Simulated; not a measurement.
**Nudged elastic band run: C₅H₁₀**

Input file:

```yaml
crystal:
  periodic: [false, false, false]
  atoms:
    - { symbol: C, position_ang: [-1.020578, -1.704672, 0.429526] }
    - { symbol: C, position_ang: [-0.001448, -0.56973, 0.511811] }
    - { symbol: C, position_ang: [1.090776, -0.436813, -0.537839] }
    - { symbol: C, position_ang: [-0.040352, 0.578321, -0.48874] }
    - { symbol: C, position_ang: [0.225522, 2.012251, -0.034144] }
    - { symbol: H, position_ang: [-1.944233, -1.437333, 0.961268] }
    - { symbol: H, position_ang: [-0.618917, -2.622026, 0.881906] }
    - { symbol: H, position_ang: [-1.274371, -1.919095, -0.616356] }
    - { symbol: H, position_ang: [0.29019, -0.297069, 1.532075] }
    - { symbol: H, position_ang: [2.081892, -0.117961, -0.207495] }
    - { symbol: H, position_ang: [1.100711, -1.152846, -1.362644] }
    - { symbol: H, position_ang: [-0.789605, 0.487197, -1.282885] }
    - { symbol: H, position_ang: [-0.69462, 2.476389, 0.347013] }
    - { symbol: H, position_ang: [0.595874, 2.622943, -0.869257] }
    - { symbol: H, position_ang: [0.977358, 2.029742, 0.765061] }
basis:
  gaussian: { orbitals: STO-3G }
hamiltonian:
  xc: pbe0
  dispersion: d4
neb:
  order_check: false
  images: 7
  f_tol: 0.03
  max_iterations: 60
  initial_path: idpp
  final_atoms:
    - { symbol: C, position_ang: [-1.05767153, -1.68504854, 0.41638012] }
    - { symbol: C, position_ang: [-0.05930268, -0.5360388, 0.54444106] }
    - { symbol: C, position_ang: [1.14768713, -0.45835383, -0.37736197] }
    - { symbol: C, position_ang: [0.01513562, 0.54546416, -0.52645545] }
    - { symbol: C, position_ang: [0.22179654, 2.00816909, -0.13759242] }
    - { symbol: H, position_ang: [-0.71089511, -2.56582796, 0.97454438] }
    - { symbol: H, position_ang: [-1.18252628, -1.97157052, -0.63564299] }
    - { symbol: H, position_ang: [-2.0396977, -1.39314801, 0.81367586] }
    - { symbol: H, position_ang: [0.10894196, -0.19602562, 1.57219724] }
    - { symbol: H, position_ang: [2.09227622, -0.10770678, 0.04424855] }
    - { symbol: H, position_ang: [1.25627699, -1.22598148, -1.14670594] }
    - { symbol: H, position_ang: [-0.63643169, 0.39650936, -1.39447239] }
    - { symbol: H, position_ang: [-0.73749324, 2.48498564, 0.10699978] }
    - { symbol: H, position_ang: [0.68158842, 2.56882736, -0.96331807] }
    - { symbol: H, position_ang: [0.87851433, 2.08504393, 0.73836221] }
```

Launched with:

```bash
$ dft run input.yaml --threads 1 --pin off --max-ram 2048MiB --backend cpu --events-out ev --progress --plain --runs-dir out
```

Output, in part (warnings, iteration lines, the closing report on the highest movable image, with atoms numbered from 0):

```
NEB end point (image 0): max|allowed force component| = 1.490e-2 eV/Å (the criterion of neb.relax_end_points is 1.000e-2)
NEB end point (image 8): max|allowed force component| = 3.977e-3 eV/Å (the criterion of neb.relax_end_points is 1.000e-2)
NEB iter   1: max|band force component| = 6.721e-1 eV/Å  barrier→ = 0.1266 eV  barrier← = 0.1266 eV  Δτ_max = 0.0737 Å  (174 SCF iters)
NEB iter   2: max|band force component| = 2.527e-1 eV/Å  barrier→ = 0.0949 eV  barrier← = 0.0950 eV  CI = image 4  Δτ_max = 0.0209 Å  (160 SCF iters)
NEB iter   3: max|band force component| = 9.005e-2 eV/Å  barrier→ = 0.0917 eV  barrier← = 0.0918 eV  CI = image 4  Δτ_max = 0.0089 Å  (144 SCF iters)
NEB iter   4: max|band force component| = 2.396e-2 eV/Å  barrier→ = 0.0914 eV  barrier← = 0.0915 eV  CI = image 4  Δτ_max = 0.0000 Å  (260 SCF iters)
Total energy: -5278.12349385 eV, -193.9674607586 hartree
Atom 0 at    -1.133609    -1.625992     0.487389 Å, force     0.021409     0.023646    -0.007600 eV/Å
Atom 1 at    -0.110580    -0.482469     0.579802 Å, force    -0.004519    -0.010657    -0.006451 eV/Å
Atom 2 at     1.166709    -0.508352    -0.247595 Å, force    -0.001753     0.001958    -0.006228 eV/Å
Atom 3 at     0.075605     0.496412    -0.574717 Å, force    -0.007409    -0.008405    -0.005585 eV/Å
Atom 4 at     0.282234     1.985227    -0.302411 Å, force     0.004906    -0.001367     0.000145 eV/Å
Atom 5 at    -1.585820    -1.812111     1.468985 Å, force    -0.008409    -0.007497     0.008005 eV/Å
Atom 6 at    -0.660654    -2.557935     0.149948 Å, force     0.000804    -0.000980     0.000854 eV/Å
Atom 7 at    -1.940573    -1.381918    -0.216467 Å, force    -0.003083    -0.000612     0.000615 eV/Å
Atom 8 at    -0.004571    -0.044480     1.577425 Å, force    -0.005929    -0.001803     0.011636 eV/Å
Atom 9 at     2.085497    -0.140204     0.214646 Å, force     0.001187     0.000142    -0.000567 eV/Å
Atom 10 at     1.311779    -1.345858    -0.933948 Å, force     0.002616     0.001343     0.003298 eV/Å
Atom 11 at    -0.511503     0.277777    -1.473727 Å, force    -0.001293     0.003024     0.002465 eV/Å
Atom 12 at    -0.682943     2.494808    -0.175538 Å, force     0.000582    -0.000341    -0.000541 eV/Å
Atom 13 at     0.814667     2.463708    -1.136128 Å, force     0.000493    -0.000753    -0.000294 eV/Å
Atom 14 at     0.871960     2.130684     0.611636 Å, force     0.000401     0.002301     0.000249 eV/Å
Dipole moment:    -0.018835     0.007652     0.003738 e Å
```

It converged. A vibrational analysis at the climbing image gives one clearly imaginary mode, 195i cm⁻¹: a first-order saddle point. Limits of this set-up: minimal basis.

Final band (atoms are numbered from 1 in the order of the input):

```csv
image,path coordinate (Å),energy (eV),dihedral H8–C1–C2–C4 (°)
0,0.00,0.000,35
1,0.43,0.014,20
2,0.87,0.046,5
3,1.30,0.078,-10
4,1.74,0.091,-25
5,2.17,0.078,-40
6,2.61,0.045,-55
7,3.04,0.013,-70
8,3.48,0.000,-85
```

The run took 93 s on 1 thread of Arm Neoverse V1, on a shared host, peak memory 0.099 GiB.
